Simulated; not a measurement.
Input (CCSD(T)/aug-cc-pVDZ):

Input:
```yaml
crystal:
  periodic: [false, false, false]
  atoms:
    - {symbol: C, position_ang: [0.00645702, 0.00137118, 1.45419528]}
    - {symbol: C, position_ang: [0.00055087, 0.00011698, 0.12406297]}
    - {symbol: H, position_ang: [0.00482541, 0.92504598, 2.01974462]}
    - {symbol: H, position_ang: [0.01311859, -0.92123548, 2.02144868]}
    - {symbol: C, position_ang: [-0.00871144, 1.26990929, -0.67778781]}
    - {symbol: H, position_ang: [-0.00983323, 2.15257845, -0.03893565]}
    - {symbol: H, position_ang: [0.86531059, 1.32034450, -1.33448046]}
    - {symbol: H, position_ang: [-0.88895351, 1.31247184, -1.32668362]}
    - {symbol: C, position_ang: [0.00270273, -1.27118527, -0.67544245]}
    - {symbol: H, position_ang: [0.00950511, -2.15264813, -0.03496206]}
    - {symbol: H, position_ang: [-0.87711609, -1.32285146, -1.32425130]}
    - {symbol: H, position_ang: [0.87714802, -1.31497880, -1.33204813]}
basis:
  gaussian:
    orbitals: aug-cc-pVDZ
magnetization: {spin_polarized: false}
correlation: {method: ccsd_t, electrons: outside_noble_gas}
```

Output:

```
Functional definition: HF
integrals: 0.56 GiB planned
1624 factors; integrals over basis functions are off by at most 4.6e-4 eV
mean field: 0.71 GiB planned
mean field evaluation 1: about -4244.3743 eV, gradient 3.8e1 eV
mean field evaluation 2: about -4244.3744 eV, gradient 3.8e1 eV
mean field evaluation 4: about -4248.4488 eV, gradient 3.8e0 eV
mean field evaluation 8: about -4248.5025 eV, gradient 1.8e-4 eV
mean field evaluation 16: about -4248.5022 eV, gradient 2.3e-1 eV
mean field -4248.50247601 eV, -156.1295862549 hartree, gradient 7.4e-7 eV, S^2 0.000000; 0 other end points of the search recorded, 0 dependent functions left out
4 core orbitals not correlated
reference -4248.50247601 eV, -156.1295862549 hartree; 12, 12 occupied and 148, 148 virtual orbitals, 1624 factors
second order -15.86677132 eV of doubles, -0.00000000 eV of singles
coupled cluster: 1.18 GiB planned
cycle   1  -16.76387867 eV  change   -9.0e-1 eV  update   8.4e-2
cycle   2  -17.22160149 eV  change   -4.6e-1 eV  update   2.6e-2
cycle   3  -17.29286133 eV  change   -7.1e-2 eV  update   1.0e-2
cycle   4  -17.29332372 eV  change   -4.6e-4 eV  update   3.2e-3
cycle   5  -17.29394720 eV  change   -6.2e-4 eV  update   1.0e-3
cycle   6  -17.29387721 eV  change    7.0e-5 eV  update   3.3e-4
cycle   7  -17.29384181 eV  change    3.5e-5 eV  update   1.0e-4
cycle   8  -17.29386293 eV  change   -2.1e-5 eV  update   4.0e-5
cycle   9  -17.29385443 eV  change    8.5e-6 eV  update   1.3e-5
perturbative correction -0.61541402 eV, -0.0226160482 hartree
Total energy: -4266.41174446 eV, -156.7877397312 hartree
```
